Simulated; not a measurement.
**C3H3F3 (SMILES FC=C(F)CF), step by step**

We compute a geometry optimisation (singlet C3H3F3, wPBEh/cc-pVDZ), then the harmonic vibrations (singlet C3H3F3, wPBEh/cc-pVDZ), then the energy (singlet C3H3F3, CCSD(T)/cc-pVDZ), then the energy (doublet [C3H3F3]+, UCCSD(T)/cc-pVDZ) of C3H3F3 and its partners. 

The results are computed with an electronic-structure code.

## (1) The system as given

The species is C3H3F3 (9 atoms), typed as a singlet with charge 0. SMILES: `FC=C(F)CF`. The shape was changed from the relaxed one by the stated rule. The run starts from this shape.

Bond lengths: F1–C2 1.291 Å, C2–C3 1.325 Å, C3–F4 1.407 Å, C3–C5 1.349 Å, C5–F6 1.497 Å, C2–H7 1.086 Å, C5–H8 1.148 Å, C5–H9 1.072 Å. Some angles: F1–C2–C3 113.0°, C2–C3–F4 112.6°, C2–C3–C5 132.2°, F4–C3–C5 115.2°, C3–C5–F6 112.2°, F1–C2–H7 124.8°, C3–C2–H7 121.6°, C3–C5–H8 112.2°, C3–C5–H9 108.2°, F6–C5–H8 98.8°.

## (2) A structure relaxation at wPBEh/cc-pVDZ (run 1)

job.yaml

```yaml
crystal:
  periodic: [false, false, false]
  atoms:
    - symbol: F
      position_ang: [-1.651622, -1.083238, 0.140532]
    - symbol: C
      position_ang: [-0.570662, -1.112077, -0.564478]
    - symbol: C
      position_ang: [0.285041, -0.154451, -0.239757]
    - symbol: F
      position_ang: [1.474467, -0.213707, -0.989922]
    - symbol: C
      position_ang: [0.231722, 0.835205, 0.675625]
    - symbol: F
      position_ang: [0.283042, 2.191527, 0.044400]
    - symbol: H
      position_ang: [-0.413245, -1.746703, -1.431203]
    - symbol: H
      position_ang: [1.190328, 0.898274, 1.303588]
    - symbol: H
      position_ang: [-0.635631, 0.679931, 1.286512]
basis:
  gaussian: {orbitals: cc-pVDZ}
hamiltonian: {xc: {name: wPBEh}}
relax: {}
```

Run with:

```
$ dft run job.yaml --threads 1 --pin off --max-ram 2610MiB --events-out events.jsonl --progress --plain --runs-dir runs
```

The log of the run, cut to the lines that bear on the results:

```text
Warning: RAYON_NUM_THREADS=1 ignored (pool sized by the plan → 1); use --threads N
[...]
Functional definition: wPBEh
  name "wPBEh"
[...]
1031 factors; integrals over basis functions are off by at most 2.7e-4 eV
98 factors; integrals over basis functions are off by at most 1.8e-7 eV
[...]
mean field -11298.24279852 eV, -415.2027646214 hartree, gradient 3.0e-5 eV, S^2 0.000000; 0 other end points of the search recorded, 0 dependent functions left out
[...]
reference -11298.24282189 eV, -415.2027654803 hartree; 24, 24 occupied and 75, 75 virtual orbitals, 1031 factors
relax step   1: F+E_penalty+E_count = -11298.24279852 eV  Δ(F+E_penalty+E_count) = +0.000e0 eV  max|allowed force component| = 5.401e0 eV/Å  Δτ_max = 0.0000 Å  (28 SCF iters, accepted)
[...]
relax step   7: F+E_penalty+E_count = -11299.12696060 eV  Δ(F+E_penalty+E_count) = -8.103e-4 eV  max|allowed force component| = 2.567e-2 eV/Å  Δτ_max = 0.0096 Å  (32 SCF iters, accepted)
[...]
relax step   8: F+E_penalty+E_count = -11299.12702266 eV  Δ(F+E_penalty+E_count) = -6.206e-5 eV  max|allowed force component| = 8.922e-3 eV/Å  Δτ_max = 0.0018 Å  (24 SCF iters, accepted)
1031 factors; integrals over basis functions are off by at most 3.2e-4 eV
98 factors; integrals over basis functions are off by at most 1.8e-7 eV
mean field -11299.12702266 eV, -415.2352592594 hartree, gradient 1.2e-5 eV, S^2 0.000000; 1 other end points of the search recorded, 0 dependent functions left out
[...]
reference -11299.12704581 eV, -415.2352601101 hartree; 24, 24 occupied and 75, 75 virtual orbitals, 1031 factors
Total energy: -11299.12704581 eV, -415.2352601101 hartree
Atom 0 at    -1.714209    -1.109634     0.088865 Å, force     0.002788    -0.000877    -0.001322 eV/Å
Atom 1 at    -0.561545    -1.078890    -0.590709 Å, force    -0.001256     0.008922     0.004276 eV/Å
Atom 2 at     0.361301    -0.153443    -0.338917 Å, force     0.001454    -0.002017     0.007248 eV/Å
Atom 3 at     1.498076    -0.171914    -1.055615 Å, force     0.002489    -0.001482    -0.002198 eV/Å
Atom 4 at     0.279247     0.902543     0.696517 Å, force     0.000405    -0.001154    -0.000462 eV/Å
Atom 5 at     0.243280     2.160013     0.119682 Å, force    -0.001675     0.004083    -0.002110 eV/Å
Atom 6 at    -0.452694    -1.862044    -1.342139 Å, force    -0.002545    -0.004392    -0.004407 eV/Å
Atom 7 at     1.167999     0.855706     1.348128 Å, force    -0.001093    -0.000223    -0.001129 eV/Å
Atom 8 at    -0.628015     0.752424     1.299485 Å, force    -0.000567    -0.002859     0.000105 eV/Å
Dipole moment:    -0.006782    -0.314392     0.160786 e Å
```

Run time: 50 s. Hardware: 1 thread of Intel Xeon Platinum 8259CL at 2.50GHz (Skylake/Cascade Lake), shared host; peak memory 0.23 GiB.

The path in brief:

```tsv
step	energy from the first frame kept (eV)	largest force (eV/Å)
1	0.0000	7.2283
2	-0.6513	3.3546
3	-0.8297	1.0421
4	-0.8704	0.7847
5	-0.8822	0.2195
6	-0.8834	0.1314
7	-0.8842	0.0300
8	-0.8842	0.0100
```

After the run. Bond lengths: F1–C2 1.338 Å, C2–C3 1.331 Å, C3–F4 1.344 Å, C3–C5 1.481 Å, C5–F6 1.384 Å, C2–H7 1.091 Å, C5–H8 1.103 Å, C5–H9 1.100 Å. Some angles: F1–C2–C3 121.1°, C2–C3–F4 118.4°, C2–C3–C5 126.1°, F4–C3–C5 115.4°, C3–C5–F6 111.0°, F1–C2–H7 114.8°, C3–C2–H7 124.1°, C3–C5–H8 109.8°, C3–C5–H9 109.4°, F6–C5–H8 107.8°.

## (3) Vibrational wavenumbers at wPBEh/cc-pVDZ (run 2)

molecule.yaml

```yaml
basis:
  gaussian:
    orbitals: cc-pVDZ
crystal:
  periodic: [false, false, false]
  atoms:
    - symbol: F
      position_ang: [-1.714209, -1.109634, 0.088865]
    - symbol: C
      position_ang: [-0.561545, -1.078890, -0.590709]
    - symbol: C
      position_ang: [0.361301, -0.153443, -0.338917]
    - symbol: F
      position_ang: [1.498076, -0.171914, -1.055615]
    - symbol: C
      position_ang: [0.279247, 0.902543, 0.696517]
    - symbol: F
      position_ang: [0.243280, 2.160013, 0.119682]
    - symbol: H
      position_ang: [-0.452694, -1.862044, -1.342139]
    - symbol: H
      position_ang: [1.167999, 0.855706, 1.348128]
    - symbol: H
      position_ang: [-0.628015, 0.752424, 1.299485]
hamiltonian:
  xc: {name: wPBEh}
phonons:
  temperatures: {t_min: 300, t_max: 1500, t_step: 300}
```

Run with:

```
$ dft run molecule.yaml --threads 1 --pin off --max-ram 2610MiB --events-out events.jsonl --progress --plain --runs-dir runs
```

The log of the run, cut to the lines that bear on the results:

```text
Warning: RAYON_NUM_THREADS=1 ignored (pool sized by the plan → 1); use --threads N
[... 2 set-up lines as earlier in the session ...]
[...]
1029 factors; integrals over basis functions are off by at most 2.9e-4 eV
98 factors; integrals over basis functions are off by at most 1.8e-7 eV
[...]
mean field -11299.12702621 eV, -415.2352593898 hartree, gradient 4.8e-5 eV, S^2 0.000000; 0 other end points of the search recorded, 0 dependent functions left out
[...]
reference -11299.12704931 eV, -415.2352602386 hartree; 24, 24 occupied and 75, 75 virtual orbitals, 1029 factors
[...]
1029 factors; integrals over basis functions are off by at most 2.9e-4 eV
98 factors; integrals over basis functions are off by at most 1.8e-7 eV
mean field -11299.12692883 eV, -415.2352558112 hartree, gradient 2.9e-6 eV, S^2 0.000000; 0 other end points of the search recorded, 0 dependent functions left out
[...]
Atom 1 at    -0.561545    -1.078890    -0.590709 Å, force    -0.001271     0.008828     0.004273 eV/Å
Atom 2 at     0.361301    -0.153443    -0.338917 Å, force     0.001479    -0.002003     0.007147 eV/Å
Atom 3 at     1.498076    -0.171914    -1.055615 Å, force     0.002473    -0.001481    -0.002137 eV/Å
Atom 4 at     0.279247     0.902543     0.696517 Å, force     0.000467    -0.001168    -0.000502 eV/Å
Atom 5 at     0.243280     2.160013     0.119682 Å, force    -0.001691     0.004121    -0.002086 eV/Å
Atom 6 at    -0.452694    -1.862044    -1.342139 Å, force    -0.002554    -0.004375    -0.004392 eV/Å
Atom 7 at     1.167999     0.855706     1.348128 Å, force    -0.001103    -0.000204    -0.001122 eV/Å
Atom 8 at    -0.628015     0.752424     1.299485 Å, force    -0.000605    -0.002906     0.000122 eV/Å
Dipole moment:    -0.006782    -0.314393     0.160785 e Å
Vibrations: 80.24 229.93 235.48 323.70 416.75 570.18 632.02 868.22 877.32 1005.91 1082.02 1194.21 1240.92 1293.21 1342.39 1431.26 1460.50 1811.07 3067.50 3144.09 3251.77 cm⁻¹, zero-point energy 1.584436 eV
```

Run time: 3.5 min. Hardware: 1 thread of Intel Xeon Platinum 8259CL at 2.50GHz (Skylake/Cascade Lake), shared host; peak memory 0.23 GiB.

## (4) The energy at CCSD(T)/cc-pVDZ (run 3)

run.yaml

```yaml
crystal:
  periodic: [false, false, false]
  atoms:
    - symbol: F
      position_ang: [-1.714209, -1.109634, 0.088865]
    - symbol: C
      position_ang: [-0.561545, -1.078890, -0.590709]
    - symbol: C
      position_ang: [0.361301, -0.153443, -0.338917]
    - symbol: F
      position_ang: [1.498076, -0.171914, -1.055615]
    - symbol: C
      position_ang: [0.279247, 0.902543, 0.696517]
    - symbol: F
      position_ang: [0.243280, 2.160013, 0.119682]
    - symbol: H
      position_ang: [-0.452694, -1.862044, -1.342139]
    - symbol: H
      position_ang: [1.167999, 0.855706, 1.348128]
    - symbol: H
      position_ang: [-0.628015, 0.752424, 1.299485]
basis:
  gaussian:
    orbitals: cc-pVDZ
output: {orbitals: {seedname: orbitals}}
correlation:
  method: ccsd_t
scf:
  omitted_lower_state_checks: [cluster_reference]
```

Run with:

```
$ dft run run.yaml --threads 1 --pin off --max-ram 2610MiB --events-out events.jsonl --progress --plain --runs-dir runs
```

The log of the run, cut to the lines that bear on the results:

```text
Warning: RAYON_NUM_THREADS=1 ignored (pool sized by the plan → 1); use --threads N
Functional definition: HF
  name "HF"
[...]
908 factors; integrals over basis functions are off by at most 8.6e-4 eV
[...]
mean field -11255.55431215 eV, -413.6339916827 hartree, gradient 2.6e-6 eV, S^2 0.000000; 0 other end points of the search recorded, 0 dependent functions left out
6 core orbitals not correlated: weight in the atoms' cores, before any rotation towards them, 1.000 or more for the frozen orbitals, at most 0.000 for the correlated occupied ones
reference -11255.55431215 eV, -413.6339916827 hartree; 18, 18 occupied and 75, 75 virtual orbitals, 908 factors
second order -25.78351715 eV of doubles, -0.00000000 eV of singles
cycle   1  -25.99160180 eV  change   -2.1e-1 eV  update   1.1e-1
[...]
cycle   9  -26.72524831 eV  change    3.0e-6 eV  update   1.9e-5
perturbative correction -0.67308663 eV, -0.0247354775 hartree
Total energy: -11282.95264709 eV, -414.6408619204 hartree
Checks for a lower state left out: cluster_reference
```

Wall time 19 s (1 thread of Intel Xeon Platinum 8259CL at 2.50GHz (Skylake/Cascade Lake), shared host); peak memory 0.48 GiB.

## (5) The doublet cation: a single-point energy at UCCSD(T)/cc-pVDZ (run 4)

run.yaml

```yaml
crystal:
  periodic: [false, false, false]
  atoms:
    - {symbol: F, position_ang: [-1.714209, -1.109634, 0.088865]}
    - {symbol: C, position_ang: [-0.561545, -1.078890, -0.590709]}
    - {symbol: C, position_ang: [0.361301, -0.153443, -0.338917]}
    - {symbol: F, position_ang: [1.498076, -0.171914, -1.055615]}
    - {symbol: C, position_ang: [0.279247, 0.902543, 0.696517]}
    - {symbol: F, position_ang: [0.243280, 2.160013, 0.119682]}
    - {symbol: H, position_ang: [-0.452694, -1.862044, -1.342139]}
    - {symbol: H, position_ang: [1.167999, 0.855706, 1.348128]}
    - {symbol: H, position_ang: [-0.628015, 0.752424, 1.299485]}
basis:
  gaussian: {orbitals: cc-pVDZ}
scf: {omitted_lower_state_checks: [cluster_reference]}
magnetization: {spin_polarized: true, initial_magnetization: 1}
correlation: {method: ccsd_t}
total_charge: 1
```

Run with:

```
$ dft run run.yaml --threads 1 --pin off --max-ram 2610MiB --events-out events.jsonl --progress --plain --runs-dir runs
```

The log of the run, cut to the lines that bear on the results:

```text
Warning: RAYON_NUM_THREADS=1 ignored (pool sized by the plan → 1); use --threads N
[... 2 set-up lines as earlier in the session ...]
[...]
908 factors; integrals over basis functions are off by at most 8.6e-4 eV
[...]
mean field -11246.17366551 eV, -413.2892592772 hartree, gradient 5.5e-6 eV, S^2 0.755619; 0 other end points of the search recorded, 0 dependent functions left out
6 core orbitals not correlated: weight in the atoms' cores, before any rotation towards them, 1.000 or more for the frozen orbitals, at most 0.000 for the correlated occupied ones
reference -11246.17366551 eV, -413.2892592772 hartree; 18, 17 occupied and 75, 76 virtual orbitals, 908 factors
second order -24.98771376 eV of doubles, -0.00000000 eV of singles
cycle   1  -25.14793511 eV  change   -1.6e-1 eV  update   1.4e-1
[...]
cycle  15  -26.00935691 eV  change   -3.0e-5 eV  update   1.0e-5
perturbative correction -0.67671748 eV, -0.0248689089 hartree
Total energy: -11272.85973991 eV, -414.2699544227 hartree
Checks for a lower state left out: cluster_reference
```

It took 81 s on 1 thread of Intel Xeon Platinum 8259CL at 2.50GHz (Skylake/Cascade Lake), shared host; peak memory 1 GiB.

## (6) Outcome

```
                                                           quantity          value
                      run 1, wPBEh/cc-pVDZ: total energy at the end  -415.23526 Eh
                                run 1, wPBEh/cc-pVDZ: dipole moment         1.70 D
                     run 2, wPBEh/cc-pVDZ: largest force on an atom     0.010 eV/Å
                   run 2, wPBEh/cc-pVDZ: lowest harmonic wavenumber        80 cm⁻¹
                  run 2, wPBEh/cc-pVDZ: highest harmonic wavenumber      3252 cm⁻¹
                            run 2, wPBEh/cc-pVDZ: zero-point energy   152.9 kJ/mol
                               run 3, CCSD(T)/cc-pVDZ: total energy  -414.64086 Eh
        run 3, CCSD(T)/cc-pVDZ: HOMO energy (Hartree–Fock orbitals)      -10.66 eV
        run 3, CCSD(T)/cc-pVDZ: LUMO energy (Hartree–Fock orbitals)        3.99 eV
      run 3, CCSD(T)/cc-pVDZ: HOMO–LUMO gap (Hartree–Fock orbitals)       14.65 eV
run 3, CCSD(T)/cc-pVDZ: correlation energy (6 core orbitals frozen)    -1006.9 mEh
                             run 3, CCSD(T)/cc-pVDZ: (T) correction     -24.74 mEh
                              run 3, CCSD(T)/cc-pVDZ: T1 diagnostic          0.012
                                       doublet cation: total energy  -414.26995 Eh
        doublet cation: correlation energy (6 core orbitals frozen)     -980.7 mEh
                                     doublet cation: (T) correction     -24.87 mEh
                                               doublet cation: ⟨S²⟩          0.756
                                      doublet cation: T1 diagnostic          0.022
                 vertical ionisation energy (to the doublet cation)      10.093 eV
```

What this shows: Removing an electron at fixed nuclei costs 10.09 eV (974 kJ/mol). The optimisation (run 1, wPBEh/cc-pVDZ) took 7 steps and changed the energy by -0.884 eV. Mulliken charges (run 1, wPBEh/cc-pVDZ) run from -0.24 on F6 to +0.24 on C5. All 21 modes are real, so the shape is a minimum at this level. Mulliken charges (run 2, wPBEh/cc-pVDZ) run from -0.24 on F6 to +0.24 on C5. The triples (run 3, CCSD(T)/cc-pVDZ) make up 2.5 % of the correlation energy.
